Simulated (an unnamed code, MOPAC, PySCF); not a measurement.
Noncovalent pair: C2H4 (SMILES C=C) (first 6 atoms) with C2H2 (SMILES C#C); geometry from B3LYP-D3(BJ)/def2-TZVP, rigid monomers moved along the line of their centres of mass till C2···H9 is 3.19 Å.
(charge 0, multiplicity 1):
```xyz
10

C     -0.388    -0.564    -0.419
C      0.343     0.541    -0.433
H      0.066    -1.548    -0.423
H     -1.471    -0.531    -0.406
H     -0.111     1.525    -0.432
H      1.426     0.508    -0.449
C      0.031     0.015     3.759
C      0.046     0.024     4.957
H      0.018     0.007     2.694
H      0.059     0.032     6.019
```

Counterpoise-corrected where a basis set is named; no monomer relaxation. Rows marked so take none.

Rows in 6-31G* carry no dispersion term and start afresh at each structure (6-31G* with six Cartesian d functions). The state that PM6 reach isn't checked.

Codes used: the unnamed code with Gaussian orbitals; MOPAC for PM6 (differences of heats of formation); PySCF for 6-31G* rows. Each number belongs to the level named beside it.

### Question
One of these levels gives -1.4 kJ/mol for the interaction energy. Which one is it?
(A) BP86/6-31G* (no counterpoise)
(B) PM6
(C) HF/aug-cc-pVDZ

### Answer
B, PM6. The others give -3.0 (HF/aug-cc-pVDZ), -4.8 (BP86/6-31G* (no counterpoise))
